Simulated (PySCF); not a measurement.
Predicted microwave data (PBE0-D3(BJ)/def2-SVP geometry optimisation, gas phase (PySCF 2.14.0)) for one isomer of C4H5F:

```
Rotational constants : A = 21956, B = 2229, C = 2214 MHz
Dipole components    : |μa| = 1.45 D, |μb| = 0.37 D, |μc| = 1.03 D
Inertial defect      : -21.47 u·Å²
κ                    : -1.00
```

Question: Which structure is it? (One computed conformer of each.)
A. `[CH:1]#[C:2][CH2:3][CH2:4][F:5]` with C2–C3–C4–F5 -179°
B. `FC=C1CC1`
C. `[CH2:1]=[C:2]=[CH:3][CH2:4][F:5]` with C2–C3–C4–F5 -126°
D. `[F:1][CH2:2][C:3]1=[CH:4][CH2:5]1` with F1–C2–C3–C4 0°

Answer: C. It is C=C=CCF, a near-prolate asymmetric top, point group C1. The candidates at the same level (rigid rotor, commonest isotopes):

```json
{"SMILES": "FCC1=CC1", "A (MHz)": "16001", "B (MHz)": "3151", "C (MHz)": "2727", "μa (D)": "0.66", "μb (D)": "0.93", "μc (D)": "0.00", "Δ (u·Å²)": "-6.60", "point group": "Cs", "rotor": "near-prolate asymmetric top"}
{"SMILES": "FC=C1CC1", "A (MHz)": "15921", "B (MHz)": "3170", "C (MHz)": "2741", "μa (D)": "1.40", "μb (D)": "0.73", "μc (D)": "0.00", "Δ (u·Å²)": "-6.83", "point group": "Cs", "rotor": "near-prolate asymmetric top"}
{"SMILES": "C=C=CCF", "A (MHz)": "21956", "B (MHz)": "2229", "C (MHz)": "2214", "μa (D)": "1.45", "μb (D)": "0.37", "μc (D)": "1.03", "Δ (u·Å²)": "-21.47", "point group": "C1", "rotor": "near-prolate asymmetric top"}
{"SMILES": "C#CCCF", "A (MHz)": "27121", "B (MHz)": "2250", "C (MHz)": "2134", "μa (D)": "1.06", "μb (D)": "0.35", "μc (D)": "0.00", "Δ (u·Å²)": "-6.39", "point group": "Cs", "rotor": "near-prolate asymmetric top"}
```

`FC=C1CC1` has B 42 % too high; `C#CCCF` has A 24 % too high; `FCC1=CC1` has B 41 % too high. No structure here is proved a minimum.

Run times: 4 timed runs behind this (PBE0-D3(BJ)/def2-SVP geometry optimisation; inputs of 10 atoms) took 7.8 to 29 s of wall time each, on one thread of Arm Neoverse V1 or Arm Neoverse V2 (where recorded). Some hosts were shared, so the times are rough.
